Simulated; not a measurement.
in.yaml

```yaml
crystal:
  periodic: [false, false, false]
  atoms:
    - {symbol: B, position_ang: [0.000000, 0.000000, 0.124726]}
    - {symbol: S, position_ang: [0.000000, 0.000000, -1.289327]}
    - {symbol: H, position_ang: [0.000000, 0.000000, 1.164601]}
basis:
  gaussian: {orbitals: 6-31G}
magnetization: {spin_polarized: false}
correlation: {method: ccsdt_q, electrons: outside_noble_gas}
```

```sh
$ dft run in.yaml --threads 1 --pin off --events-out ev --progress --plain --max-ram 2393MiB
```

Log:

```
485 factors; integrals over basis functions are off by at most 7.0e-8 eV
mean field evaluation 1: about -11501.1541 eV, gradient 1.3e1 eV
mean field evaluation 2: about -11501.1649 eV, gradient 1.3e1 eV
mean field evaluation 4: about -11501.8284 eV, gradient 1.4e0 eV
mean field evaluation 8: about -11501.8376 eV, gradient 9.1e-7 eV
mean field evaluation 16: about -11501.8374 eV, gradient 1.8e-1 eV
mean field -11501.83757594 eV, -422.6847346903 hartree, gradient 1.0e-6 eV, S^2 0.000000; 0 other end points of the search recorded, 0 dependent functions left out
6 core orbitals not correlated: weight in the atoms' cores, before any rotation towards them, 1.000 or more for the frozen orbitals, at most 0.000 for the correlated occupied ones
reference -11501.83757594 eV, -422.6847346903 hartree; 5, 5 occupied and 13, 13 virtual orbitals, 485 factors
second order -2.87321971 eV of doubles, -0.00000000 eV of singles
cycle   1  -3.02503476 eV  change   -1.5e-1 eV  update   8.5e-2
cycle   2  -3.22266183 eV  change   -2.0e-1 eV  update   3.6e-2
cycle   3  -3.33478861 eV  change   -1.1e-1 eV  update   1.5e-2
cycle   4  -3.33259855 eV  change    2.2e-3 eV  update   3.0e-3
cycle   5  -3.33134217 eV  change    1.3e-3 eV  update   9.9e-4
cycle   6  -3.33145978 eV  change   -1.2e-4 eV  update   3.4e-4
cycle   7  -3.33142732 eV  change    3.2e-5 eV  update   1.1e-4
cycle   8  -3.33139345 eV  change    3.4e-5 eV  update   3.3e-5
cycle   9  -3.33139656 eV  change   -3.1e-6 eV  update   8.7e-6
cycle  10  -3.33139426 eV  change    2.3e-6 eV  update   2.4e-6
cycle  11  -3.33139369 eV  change    5.7e-7 eV  update   9.1e-7
perturbative correction 0.00130450 eV, 0.0000479395 hartree
Total energy: -11505.16766513 eV, -422.8071132107 hartree
```

For the same geometry and basis full CI lies 0.0 meV lower.

Ran on 1 thread of Arm Neoverse V1, shared host: 0.78 s wall, 0.08 GiB peak host memory.
